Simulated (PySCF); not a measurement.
Gas-phase reaction: 4 SiH3 + C4H6 (cyclic) ⇌ 2 CH3SiH + 2 CH3SiH2

Computed with PySCF and rigid-rotor harmonic-oscillator thermochemistry at 1 bar. † marks an energy on the PBE0/def2-TZVP geometry and frequencies; other levels use their own. MP2 and CCSD(T) freeze the core. Open shells (unrestricted): SiH3 (multiplicity 2), CH3SiH2 (multiplicity 2); the rest are closed-shell singlets. B3LYP is the form with VWN-RPA correlation. CH3SiH, CH3SiH2: computed as isolated molecules; such fragments, hydroxides, amides, oligomers or adducts are transient or little studied in the gas. MP2 isn't extrapolated to the basis-set limit; its ΔH°(298 K) is -182.0 kJ in def2-SVP and -221.1 kJ in def2-TZVPP. CCSD(T) isn't extrapolated to the basis-set limit; its ΔH°(298 K) is -195.0 kJ in def2-SVP and -234.8 kJ in def2-TZVPP. The harmonic model lacks anharmonicity and excited electronic states, which grow with temperature; levels with a mode under 35 cm⁻¹ are left out. Internal rotation in CH3SiH, CH3SiH2 is treated as a harmonic vibration of one conformer, which makes the entropy rough.

ΔH° and ΔS° at 298 K: B3LYP/def2-TZVP† -228 kJ, -72 J/K; CCSD(T)/def2-SVP† -195 kJ, -72 J/K; M06-2X/def2-TZVP† -248 kJ, -72 J/K; MP2/def2-SVP† -182 kJ, -72 J/K; PBE/def2-SVP -200 kJ, -68 J/K.

Task: With the heat capacities included, give log10 K (1 bar) at 500, 1000, 1200, 1400, 2000 K from B3LYP/def2-TZVP†, CCSD(T)/def2-SVP†, M06-2X/def2-TZVP†, MP2/def2-SVP†, PBE/def2-SVP.

Result: 
| T (K) | B3LYP/def2-TZVP† | CCSD(T)/def2-SVP† | M06-2X/def2-TZVP† | MP2/def2-SVP† | PBE/def2-SVP |
|---|---|---|---|---|---|
| 500 | 20.2 | 16.7 | 22.2 | 15.4 | 17.5 |
| 1000 | 8.5 | 6.8 | 9.5 | 6.1 | 7.2 |
| 1200 | 6.6 | 5.1 | 7.4 | 4.6 | 5.5 |
| 1400 | 5.2 | 4.0 | 5.9 | 3.5 | 4.3 |
| 2000 | 2.8 | 1.9 | 3.3 | 1.6 | 2.2 |
